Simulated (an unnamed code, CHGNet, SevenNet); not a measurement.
# Lattice parameter c of TlInTe2 (I4/mcm, No. 140) at several levels of theory

No measured value is used here.

```csv
level (code),value (Å)
CHGNet 0.3.0,7.788
CHGNet-r²SCAN,7.706
SevenNet-l3i5,7.300
LDA (unnamed code),7.045
PBE (unnamed code),7.314
PBE-D3(BJ) (unnamed code),7.188
r²SCAN+rVV10 (unnamed code),7.221
```

Density-functional levels without +SOC have no spin–orbit coupling. LDA: LDA has no dispersion term either, though it tends to give short spacings of layers, chains or molecules. PBE: for a layered or molecular solid the relaxed cell lies over 5 % above the published volume, where the minimum can be shallow. PBE: the cell comes from a level without a dispersion term, which matters for the spacing of layers, chains or molecules. PBE-D3(BJ): a distance lies near a switch of the dispersion term, which can move the cell. Cutoffs differ between the levels. The unnamed code's density-functional and Hartree–Fock values are scalar-relativistic unless marked +SOC, with PAW data made under PBE.

Machine-learned potentials (CHGNet 0.3.0, CHGNet-r²SCAN, SevenNet-l3i5) are trained on DFT data: a solid inside that data is no test of them.

The unnamed code is a program for electronic structure.
